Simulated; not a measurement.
We consider chalcopyrite CdSnP2, described by r²SCAN (PAW).

Numerical settings: plane-wave cutoff 560 eV, 8×8×8 k mesh, Fermi–Dirac smearing 0.01 eV, scalar-relativistic PAW data made under PBE.

On both sides of the equilibrium volume: at 25.008 Å³/atom the pressure is 1.38 GPa and the direct gap at Γ 0.881 eV; at 26.029 Å³/atom they are -1.23 GPa and 0.686 eV. The fitted bulk modulus is 64.9 GPa.

Problem. Work out the volume deformation potential of this gap and its pressure coefficient, in two ways.

Solution. a_V = dE_g/d ln V = (0.686 − 0.881)/ln(26.029/25.008) = -4.87 eV. Since dP = −B d ln V, dE_g/dP = −a_V/B = 75 meV/GPa. Straight from the pressures: (0.881 − 0.686)/(1.38 − (-1.23)) = 75 meV/GPa. At this level and over this range the gap at Γ widens under pressure.

Spin–orbit coupling is not included.

Note: the relaxation could not lower the start's symmetry, so the cell can be a saddle point above a distorted one.
